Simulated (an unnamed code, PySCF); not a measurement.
Reaction (SMILES): CCO [ethanol] -> [CH2]C + [OH] (HO) (the C-O bond at the site shown breaks; other sites are not compared here)
Geometries: B3LYP-D3(BJ)/def2-TZVP minima from the unnamed code, one conformer each, not searched for the lowest.

Wanted: bond dissociation energy (enthalpy at 298 K, with B3LYP-D3(BJ) rigid-rotor harmonic-oscillator terms from PySCF), in kcal/mol. Correlated levels leave the core frozen unless marked. Open shells are spin-unrestricted. Spin-orbit coupling is left out. Non-relativistic. CBS marks a two-point X^-3 extrapolation of the correlation energy; Hartree-Fock from the larger set. The bracket is a focal-point correction in the basis named.

From measured enthalpies of formation at 298 K: 94.4 kcal/mol (CCO -56.1, ATcT 1.112; [CH2]C 28.9, G2/97 table; [OH] (HO) 9.4, G2/97 table). It holds spin-orbit effects, and any other conformers, which the calculations lack, and core correlation, which the frozen-core levels lack. This is an older compilation, not checked against later work.

```
level                                                                 program  bond dissociation energy (kcal/mol)  error against measurement
-------------------------------------------------------------  --------------  -----------------------------------  -------------------------
HF/6-31G                                                              unnamed                                 44.8                      -49.6
HF/aug-cc-pVTZ                                                        unnamed                                 54.1                      -40.3
HF/cc-pVTZ                                                            unnamed                                 54.2                      -40.2
BLYP-D3(BJ)/def2-TZVPD                                        unnamed + dftd3                                 89.2                       -5.2
r2SCAN-D3(BJ)/def2-TZVPD                                      unnamed + dftd3                                 86.9                       -7.5
B3LYP/def2-TZVPD                                                      unnamed                                 87.5                       -6.9
PBE0-D3(BJ)/def2-TZVP                                         unnamed + dftd3                                 90.9                       -3.5
wB97X/def2-TZVPD                                                      unnamed                                 92.2                       -2.2
B2GP-PLYP-D3(BJ)/def2-TZVPD                                   unnamed + dftd3                                 91.4                       -3.0
B2PLYP/def2-TZVPD                                                     unnamed                                 90.4                       -4.0
PBE-QIDH/def2-TZVPD                                                   unnamed                                 92.1                       -2.3
RPA@PBE/cc-pVQZ                                                       unnamed                                 88.0                       -6.4
MP2/STO-3G                                                            unnamed                                 81.0                      -13.4
MP2/aug-cc-pVDZ                                                       unnamed                                 96.2                        1.8
MP2/cc-pVTZ                                                           unnamed                                 98.9                        4.5
MP2/cc-pwCVTZ                                                         unnamed                                 99.0                        4.6
SCS-MP2/cc-pVTZ                                                       unnamed                                 95.8                        1.4
CCSD/cc-pVTZ                                                          unnamed                                 88.4                       -6.0
CCSD(T)/STO-3G                                                        unnamed                                 82.7                      -11.7
CCSD(T)/aug-cc-pVDZ                                                   unnamed                                 88.8                       -5.6
RI-MP2/CBS(aug-cc-pVTZ,aug-cc-pVQZ)+[CCSD(T)-MP2]/aug-cc-pVTZ         unnamed                                 94.4                        0.0
```
